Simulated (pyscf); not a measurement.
PySCF, gas phase, ωB97X-D3(BJ)/def2-SVP geometries.

SMILES: [F][Hf]([F])([NH2])[F]
```xyz
7

N     -0.8590     0.1911    -1.8339
Hf    -1.0224    -1.4685    -0.6910
F     -1.6486    -0.9260     1.0383
F      0.6864    -2.3360    -0.6878
F     -2.3140    -2.6642    -1.4592
H     -1.4425     1.0234    -1.7669
H     -0.2020     0.3245    -2.6010
```
Charge 0, spin multiplicity 1.

Task: How much does it cost (ΔH, 298 K, ωB97M-D3(BJ)/def2-TZVP) to split H₂N–Hf(F)(F)–F at its Hf–N bond into NH₂• + [F–Hf(F)–F]•?

Result: Hf–N to NH₂• + [F–Hf(F)–F]•: 104.3 kcal/mol. The 7 functionals that were run give +99.9 (r²SCAN) to +108.4 kcal/mol (ωB97X-D3(BJ)). The radicals are drawn with the spin at the cut bond; how far it spreads was not checked. Open-shell species with a d-block atom are single-reference here; other states, and whether the spin sits on metal or ligand, were not checked. Elements past Kr carry the def2 core potentials, without spin-orbit coupling.
